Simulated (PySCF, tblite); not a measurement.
# C₃H₅N: protonation, NMR shifts, electronic excitations, part 2 of 3

tblite 0.8.0 and PySCF 2.14.0. Atoms count from 0. Earlier steps stand in the parts before.

## 9. Geometry optimisation at PBE0-D3(BJ)/def2-SVP

This step treats C₃H₆N+, `CCC#[NH+]`.

The job: settings as JSON, then the geometry in Å.

```
{"job": {"xc": "PBE0", "basis": "def2-SVP", "d3": "d3bj", "grid": 1, "kind": "geom"}, "charge": 1, "multiplicity": 1}
C     -0.956715     0.359375     0.000929
C      0.269364    -0.505353    -0.366101
C      1.338493    -0.239658     0.486632
N      2.179687     0.025249     1.223678
H     -1.763066     0.114492    -0.684392
H     -1.291229     0.156270     1.014225
H     -0.731306     1.417699    -0.094480
H      0.018287    -1.571534    -0.295133
H      0.581414    -0.301035    -1.398392
H      2.925200     0.242477     1.856354
```

Output:

```text
step   0  E = -172.05048153  max force = 0.029365
step   1  E = -172.05265062  max force = 0.004725
step   2  E = -172.05268707  max force = 0.001803
step   3  E = -172.05272334  max force = 0.000824
step   4  E = -172.05272375  max force = 0.000102
optimisation converged
```

Run time: 9.3 s. Hardware: 1 thread of Arm Neoverse V1, shared host.

Relaxation path:

| step | energy from step 0 (eV) | largest force component (eV/Å) |
| --- | --- | --- |
| 0 | 0.0000 | 1.5100 |
| 1 | -0.0590 | 0.2430 |
| 2 | -0.0600 | 0.0927 |
| 3 | -0.0610 | 0.0424 |
| 4 | -0.0610 | 0.0052 |

Distances of close pairs at the start and the end, largest changes first:

| bond | before (Å) | after (Å) | change (Å) |
| --- | --- | --- | --- |
| C1–C2 | 1.393 | 1.438 | +0.044 |
| N3–H9 | 1.002 | 1.016 | +0.014 |
| C0–H5 | 1.086 | 1.098 | +0.012 |
| C0–H4 | 1.086 | 1.098 | +0.012 |
| C0–H6 | 1.086 | 1.098 | +0.012 |
| C0–C1 | 1.545 | 1.536 | -0.009 |
| C1–H8 | 1.098 | 1.106 | +0.008 |
| C1–H7 | 1.098 | 1.106 | +0.008 |

The end geometry stands in the next job.

| at the end point | value |
| --- | --- |
| point group (found at 0.08 Å tolerance) | Cs |
| rotational constants (GHz, main isotopes) | 27.576, 4.428, 4.010 |

## 10. Harmonic vibrations (C₃H₆N+): PBE0-D3(BJ)/def2-SVP

The job: settings as JSON, then the geometry in Å.

```
{"job": {"xc": "PBE0", "basis": "def2-SVP", "d3": "d3bj", "grid": 2, "kind": "hessian"}, "charge": 1, "multiplicity": 1}
C     -1.000298     0.358961    -0.004002
C      0.240357    -0.478473    -0.348370
C      1.361585    -0.213279     0.511364
N      2.245841     0.012621     1.206917
H     -1.793346     0.085547    -0.712220
H     -1.357130     0.148489     1.012732
H     -0.800286     1.433553    -0.107097
H      0.046861    -1.564497    -0.269301
H      0.597178    -0.293260    -1.378654
H      3.032604     0.206103     1.820037
```

Output:

```text
coarse grid: 8040 points
cycle   1  E = -172.0044358730  dE =  6.633e-01  |g| = 3.070e-01  |ddm| = 3.144e+00
cycle   2  E = -171.9970818696  dE =  7.354e-03  |g| = 3.786e-01  |ddm| = 7.643e-01
cycle   3  E = -172.0278778464  dE = -3.080e-02  |g| = 1.184e-01  |ddm| = 3.439e-01
cycle   4  E = -172.0306399982  dE = -2.762e-03  |g| = 3.916e-02  |ddm| = 9.694e-02
cycle   5  E = -172.0309964229  dE = -3.564e-04  |g| = 4.238e-03  |ddm| = 3.064e-02
cycle   6  E = -172.0310002890  dE = -3.866e-06  |g| = 1.664e-03  |ddm| = 5.590e-03
final grid: 76848 points
cycle   7  E = -172.0527090230  dE = -1.617e-05  |g| = 6.685e-03  |ddm| = 1.951e-02
cycle   8  E = -172.0527063648  dE =  2.658e-06  |g| = 7.496e-03  |ddm| = 1.215e-02
cycle   9  E = -172.0527202072  dE = -1.384e-05  |g| = 1.973e-03  |ddm| = 6.592e-03
cycle  10  E = -172.0527210270  dE = -8.198e-07  |g| = 2.686e-04  |ddm| = 1.299e-03
cycle  11  E = -172.0527210437  dE = -1.667e-08  |g| = 5.474e-05  |ddm| = 2.665e-04
cycle  12  E = -172.0527210444  dE = -7.589e-10  |g| = 7.927e-06  |ddm| = 5.844e-05
cycle  13  E = -172.0527210444  dE = -1.648e-11  |g| = 9.450e-07  |ddm| = 1.119e-05
converged SCF energy = -172.0527210444

mode    cm-1
  1     193.8
  2     204.4
  3     401.3
  4     567.0
  5     632.6
  6     644.8
  7     773.3
  8     861.7
  9    1015.2
 10    1075.6
 11    1081.4
 12    1251.3
 13    1300.1
 14    1393.1
 15    1399.1
 16    1465.9
 17    1470.1
 18    2409.1
 19    3055.3
 20    3090.2
 21    3113.1
 22    3203.8
 23    3204.5
 24    3706.9
ZPE 224.382  H(298)-E 240.023  G(298)-E 153.582 kJ/mol  S 289.92 J/(mol K)
```

Wall time 69 s (1 thread of Arm Neoverse V1, shared host); peak memory 1.3 GiB.

Zero-point energy 224.38 kJ/mol (xTB gave 214.89).

## 11. Single point (C₃H₆N+): wB97X-D3(BJ)/def2-TZVP

Geometry: PBE0-D3(BJ)/def2-SVP.

The job, as its differences from that of step 10:

```diff
@@ -1,2 +1,2 @@
-{"job": {"xc": "PBE0", "basis": "def2-SVP", "d3": "d3bj", "grid": 2, "kind": "hessian"}, "charge": 1, "multiplicity": 1}
+{"job": {"kind": "sp", "xc": "wB97X", "basis": "def2-TZVP", "d3": "d3bj", "grid": 2}, "charge": 1, "multiplicity": 1}
 C     -1.000298     0.358961    -0.004002
```

Output:

```text
coarse grid: 8040 points
cycle   1  E = -172.4928028900  dE =  8.385e-01  |g| = 3.792e-01  |ddm| = 2.165e+00
cycle   2  E = -172.5141024806  dE = -2.130e-02  |g| = 3.307e-01  |ddm| = 4.896e-01
cycle   3  E = -172.5348352825  dE = -2.073e-02  |g| = 1.025e-01  |ddm| = 1.949e-01
cycle   4  E = -172.5367344820  dE = -1.899e-03  |g| = 2.541e-02  |ddm| = 7.088e-02
cycle   5  E = -172.5368683695  dE = -1.339e-04  |g| = 2.881e-03  |ddm| = 2.802e-02
cycle   6  E = -172.5368704612  dE = -2.092e-06  |g| = 1.086e-03  |ddm| = 6.729e-03
final grid: 76848 points
cycle   7  E = -172.5233265767  dE = -3.345e-05  |g| = 2.726e-03  |ddm| = 4.784e-02
cycle   8  E = -172.5233273530  dE = -7.763e-07  |g| = 2.086e-03  |ddm| = 3.788e-03
cycle   9  E = -172.5233282609  dE = -9.079e-07  |g| = 5.477e-04  |ddm| = 1.202e-03
cycle  10  E = -172.5233283088  dE = -4.791e-08  |g| = 2.342e-04  |ddm| = 3.402e-04
cycle  11  E = -172.5233283205  dE = -1.166e-08  |g| = 2.473e-05  |ddm| = 1.497e-04
cycle  12  E = -172.5233283207  dE = -2.187e-10  |g| = 7.373e-06  |ddm| = 3.653e-05
converged SCF energy = -172.5233283207
```

It took 4.8 s on 1 thread of Arm Neoverse V1, shared host; peak memory 0.61 GiB.

## 12. Single point (C3H5N): wB97X-D3(BJ)/def2-TZVP in tetrahydrofuran

Geometry: PBE0-D3(BJ)/def2-SVP.

The job: settings as JSON, then the geometry in Å.

```
{"job": {"kind": "sp", "xc": "wB97X", "basis": "def2-TZVP", "d3": "d3bj", "grid": 2, "solvent": "tetrahydrofuran"}, "charge": 0, "multiplicity": 1}
C     -0.963605     0.341172     0.002415
C      0.306588    -0.441544    -0.321440
C      1.460816    -0.000899     0.455161
N      2.362385     0.364515     1.082145
H     -1.800155    -0.030615    -0.606299
H     -1.234766     0.234286     1.062362
H     -0.833475     1.412199    -0.208271
H      0.162843    -1.517570    -0.131037
H      0.562743    -0.347833    -1.389306
```

Output:

```text
final grid: 71480 points
cycle   1  E = -172.2159189498  dE = -9.365e-04  |g| = 4.924e-02  |ddm| = 1.372e-01
cycle   2  E = -172.2156451894  dE =  2.738e-04  |g| = 6.312e-02  |ddm| = 7.733e-02
cycle   3  E = -172.2164391916  dE = -7.940e-04  |g| = 4.664e-03  |ddm| = 3.603e-02
cycle   4  E = -172.2164492154  dE = -1.002e-05  |g| = 8.212e-04  |ddm| = 1.881e-02
cycle   5  E = -172.2164494888  dE = -2.734e-07  |g| = 1.745e-04  |ddm| = 4.509e-03
cycle   6  E = -172.2164494997  dE = -1.091e-08  |g| = 4.635e-05  |ddm| = 1.283e-03
cycle   7  E = -172.2164495005  dE = -7.834e-10  |g| = 1.378e-05  |ddm| = 3.928e-04
converged SCF energy = -172.2164495005
```

It took 4.1 s on 1 thread of Arm Neoverse V1, shared host; peak memory 0.6 GiB.

## 13. Single point (C3H6N+): wB97X-D3(BJ)/def2-TZVP in tetrahydrofuran

Geometry: PBE0-D3(BJ)/def2-SVP.

The job: settings as JSON, then the geometry in Å.

```
{"job": {"kind": "sp", "xc": "wB97X", "basis": "def2-TZVP", "d3": "d3bj", "grid": 2, "solvent": "tetrahydrofuran"}, "charge": 1, "multiplicity": 1}
C     -1.000298     0.358961    -0.004002
C      0.240357    -0.478473    -0.348370
C      1.361585    -0.213279     0.511364
N      2.245841     0.012621     1.206917
H     -1.793346     0.085547    -0.712220
H     -1.357130     0.148489     1.012732
H     -0.800286     1.433553    -0.107097
H      0.046861    -1.564497    -0.269301
H      0.597178    -0.293260    -1.378654
H      3.032604     0.206103     1.820037
```

Output:

```text
final grid: 76848 points
cycle   1  E = -172.6105644680  dE = -6.586e-04  |g| = 1.233e-02  |ddm| = 1.291e-01
cycle   2  E = -172.6106131361  dE = -4.867e-05  |g| = 9.080e-03  |ddm| = 3.407e-02
cycle   3  E = -172.6106299139  dE = -1.678e-05  |g| = 3.886e-03  |ddm| = 7.972e-03
cycle   4  E = -172.6106342180  dE = -4.304e-06  |g| = 8.676e-04  |ddm| = 7.009e-03
cycle   5  E = -172.6106344945  dE = -2.765e-07  |g| = 1.919e-04  |ddm| = 1.614e-03
cycle   6  E = -172.6106345098  dE = -1.524e-08  |g| = 5.034e-05  |ddm| = 3.298e-04
cycle   7  E = -172.6106345114  dE = -1.607e-09  |g| = 1.650e-05  |ddm| = 1.333e-04
converged SCF energy = -172.6106345114
```

Run time: 4.7 s. Hardware: 1 thread of Arm Neoverse V1, shared host; peak memory 0.63 GiB.

## 14. Single point (C3H5N): wB97X-D3(BJ)/def2-TZVP in ethanol

Geometry: PBE0-D3(BJ)/def2-SVP.

The job: settings as JSON, then the geometry in Å.

```
{"job": {"kind": "sp", "xc": "wB97X", "basis": "def2-TZVP", "d3": "d3bj", "grid": 2, "solvent": "ethanol"}, "charge": 0, "multiplicity": 1}
C     -0.963605     0.341172     0.002415
C      0.306588    -0.441544    -0.321440
C      1.460816    -0.000899     0.455161
N      2.362385     0.364515     1.082145
H     -1.800155    -0.030615    -0.606299
H     -1.234766     0.234286     1.062362
H     -0.833475     1.412199    -0.208271
H      0.162843    -1.517570    -0.131037
H      0.562743    -0.347833    -1.389306
```

Output:

```text
final grid: 71480 points
cycle   1  E = -172.2172609478  dE = -1.263e-03  |g| = 5.558e-02  |ddm| = 1.563e-01
cycle   2  E = -172.2169641585  dE =  2.968e-04  |g| = 6.975e-02  |ddm| = 8.675e-02
cycle   3  E = -172.2179371260  dE = -9.730e-04  |g| = 5.769e-03  |ddm| = 3.991e-02
cycle   4  E = -172.2179530756  dE = -1.595e-05  |g| = 8.996e-04  |ddm| = 2.324e-02
cycle   5  E = -172.2179534121  dE = -3.365e-07  |g| = 2.019e-04  |ddm| = 5.029e-03
cycle   6  E = -172.2179534267  dE = -1.463e-08  |g| = 5.299e-05  |ddm| = 1.482e-03
cycle   7  E = -172.2179534278  dE = -1.024e-09  |g| = 1.555e-05  |ddm| = 4.513e-04
converged SCF energy = -172.2179534278
```

Run time: 4.1 s. Hardware: 1 thread of Arm Neoverse V1, shared host; peak memory 0.62 GiB.

## 15. Single point (C3H6N+): wB97X-D3(BJ)/def2-TZVP in ethanol

Geometry: PBE0-D3(BJ)/def2-SVP.

The job: settings as JSON, then the geometry in Å.

```
{"job": {"kind": "sp", "xc": "wB97X", "basis": "def2-TZVP", "d3": "d3bj", "grid": 2, "solvent": "ethanol"}, "charge": 1, "multiplicity": 1}
C     -1.000298     0.358961    -0.004002
C      0.240357    -0.478473    -0.348370
C      1.361585    -0.213279     0.511364
N      2.245841     0.012621     1.206917
H     -1.793346     0.085547    -0.712220
H     -1.357130     0.148489     1.012732
H     -0.800286     1.433553    -0.107097
H      0.046861    -1.564497    -0.269301
H      0.597178    -0.293260    -1.378654
H      3.032604     0.206103     1.820037
```

Output:

```text
final grid: 76848 points
cycle   1  E = -172.6202297199  dE = -8.613e-04  |g| = 1.397e-02  |ddm| = 1.454e-01
cycle   2  E = -172.6203002145  dE = -7.049e-05  |g| = 9.742e-03  |ddm| = 3.996e-02
cycle   3  E = -172.6203203597  dE = -2.015e-05  |g| = 4.637e-03  |ddm| = 9.568e-03
cycle   4  E = -172.6203266118  dE = -6.252e-06  |g| = 1.007e-03  |ddm| = 8.611e-03
cycle   5  E = -172.6203269839  dE = -3.721e-07  |g| = 2.271e-04  |ddm| = 1.864e-03
cycle   6  E = -172.6203270050  dE = -2.111e-08  |g| = 5.832e-05  |ddm| = 3.973e-04
cycle   7  E = -172.6203270071  dE = -2.135e-09  |g| = 1.859e-05  |ddm| = 1.584e-04
converged SCF energy = -172.6203270071
```

Wall time 4.6 s (1 thread of Arm Neoverse V1, shared host); peak memory 0.63 GiB.

## 16. Protonation: wB97X-D3(BJ)/def2-TZVP

This step combines the energies above: geometries from PBE0-D3(BJ)/def2-SVP, zero-point and thermal terms from PBE0-D3(BJ)/def2-SVP.

The job: settings as JSON, then the geometry in Å.

```
{"job": {"kind": "pa", "geom": {"xc": "PBE0", "basis": "def2-SVP", "d3": "d3bj", "grid": 1}, "hess": 1, "level": {"xc": "wB97X", "basis": "def2-TZVP", "d3": "d3bj", "solvents": ["tetrahydrofuran", "ethanol"]}}, "charge": 0, "multiplicity": 1}
C     -0.963605     0.341172     0.002415
C      0.306588    -0.441544    -0.321440
C      1.460816    -0.000899     0.455161
N      2.362385     0.364515     1.082145
H     -1.800155    -0.030615    -0.606299
H     -1.234766     0.234286     1.062362
H     -0.833475     1.412199    -0.208271
H      0.162843    -1.517570    -0.131037
H      0.562743    -0.347833    -1.389306
```

Output (the driver's rows laid out field by field):

```text
protonation site by site, wB97X-D3(BJ)/def2-TZVP // PBE0-D3(BJ)/def2-SVP

row 1
  formula                 C3H6N
  charge                  1
  multiplicity            1
  smiles                  CCC#[NH+]
  kept                    yes
  pieces                  1
  point_group             Cs
  atom                    3
  element                 N
  electronic              829.03
  enthalpy                805.64
  free_energy             774.79
  solution                tetrahydrofuran 980.69, ethanol 1002.19
  share_gas               1.0
  share_solution          tetrahydrofuran 1.0, ethanol 1.0
```

Run time: 2.8 min. Hardware: 1 thread of Arm Neoverse V1, shared host; peak memory 0.63 GiB.

Energy given off on adding a proton (kJ/mol, gas phase, 298 K for the thermal columns):

| site | product | electronic | enthalpy | free energy |
| --- | --- | --- | --- | --- |
| N3 | CCC#[NH+] | 829.0 | 805.6 | 774.8 |

Free energies in a continuum (kJ/mol, same sign; the bare proton is left unsolvated, so these are no solution acidities or basicities): ethanol: N3 1002.2; tetrahydrofuran: N3 980.7.

## 17. NMR shifts: GIAO PBE0/pcSseg-1

The job: settings as JSON, then the geometry in Å.

```
{"job": {"kind": "nmr", "xc": "PBE0", "basis": "pcSseg-1", "pop": false}, "charge": 0, "multiplicity": 1}
C     -0.963605     0.341172     0.002415
C      0.306588    -0.441544    -0.321440
C      1.460816    -0.000899     0.455161
N      2.362385     0.364515     1.082145
H     -1.800155    -0.030615    -0.606299
H     -1.234766     0.234286     1.062362
H     -0.833475     1.412199    -0.208271
H      0.162843    -1.517570    -0.131037
H      0.562743    -0.347833    -1.389306
```

Level: GIAO PBE0/pcSseg-1 NMR shielding, non-relativistic, gas phase.

Output:

```text
coarse grid: 7424 points
cycle   1  E = -171.7674670155  dE =  2.937e-01  |g| = 4.189e-01  |ddm| = 2.558e+00
cycle   2  E = -171.6341553226  dE =  1.333e-01  |g| = 8.932e-01  |ddm| = 1.017e+00
cycle   3  E = -171.8100846304  dE = -1.759e-01  |g| = 9.881e-02  |ddm| = 6.640e-01
cycle   4  E = -171.8123030944  dE = -2.218e-03  |g| = 3.121e-02  |ddm| = 8.391e-02
cycle   5  E = -171.8125263343  dE = -2.232e-04  |g| = 6.065e-03  |ddm| = 2.788e-02
cycle   6  E = -171.8125353339  dE = -9.000e-06  |g| = 9.135e-04  |ddm| = 5.673e-03
final grid: 71480 points
cycle   7  E = -171.8361467458  dE = -1.568e-05  |g| = 5.453e-03  |ddm| = 1.722e-02
cycle   8  E = -171.8361452911  dE =  1.455e-06  |g| = 5.999e-03  |ddm| = 8.151e-03
cycle   9  E = -171.8361542361  dE = -8.945e-06  |g| = 7.247e-04  |ddm| = 4.208e-03
cycle  10  E = -171.8361543258  dE = -8.968e-08  |g| = 3.494e-04  |ddm| = 6.925e-04
cycle  11  E = -171.8361543512  dE = -2.536e-08  |g| = 5.115e-05  |ddm| = 2.220e-04
cycle  12  E = -171.8361543518  dE = -6.193e-10  |g| = 9.602e-06  |ddm| = 4.431e-05
converged SCF energy = -171.8361543518

GIAO shielding tensors (ppm)
atom      isotropic    diamagn.    paramagn.     s11        s22        s33       span
  0 C      171.604     246.792     -75.188    162.235    167.534    185.042     22.807
  1 C      172.033     247.881     -75.848    160.378    172.551    183.169     22.791
  2 C       59.474     260.453    -200.978    -60.789    -53.937    293.150    353.939
  3 N      -37.816     339.286    -377.101   -207.907   -207.084    301.544    509.450
  4 H       30.229      28.779       1.450     25.918     27.481     37.288     11.370
  5 H       29.964      29.215       0.750     26.012     28.097     35.784      9.772
  6 H       29.964      29.201       0.762     26.012     28.092     35.787      9.775
  7 H       29.221      28.357       0.864     24.411     28.022     35.228     10.818
  8 H       29.221      28.338       0.883     24.414     28.020     35.229     10.815
```

It took 3.5 s on 1 thread of Arm Neoverse V1, shared host; peak memory 0.45 GiB.

The references, computed at this level on geometries of the same kind, shield at (ppm): ¹H TMS 31.27, ¹³C TMS 184.4, ¹⁵N NH3 265.7. Their shielding less the atom's gives the shift. The references are single molecules in the gas phase, so shifts against H2O, NH3, PH3, H3PO4 or CFCl3 are not on the usual liquid scales and can be off by tens of ppm. Atoms listed in one row are averaged.

| atoms | environment | σ (ppm) | δ (ppm) | δ scaled to CDCl3 |
| --- | --- | --- | --- | --- |
| C2 | nitrile carbon | 59.5 | 124.9 | 120.8 |
| C0 | methyl carbon | 171.6 | 12.8 | 11.9 |
| C1 | sp3 CH2 α to a nitrile | 172.0 | 12.4 | 11.5 |
| H7, H8 | hydrogen on an sp3 CH2 α to a nitrile | 29.22 | 2.05 | 2.16 |
| H4, H5, H6 | hydrogen on a methyl carbon | 30.05 | 1.21 | 1.37 |
| N3 | nitrile nitrogen | -37.8 | 303.5 | – |

The scaled column applies a straight-line fit of computed shieldings to shifts measured in CDCl3 (root-mean-square error 0.21 ppm for H, 2.0 ppm for C).

(Part 2 of 3 ends here.)
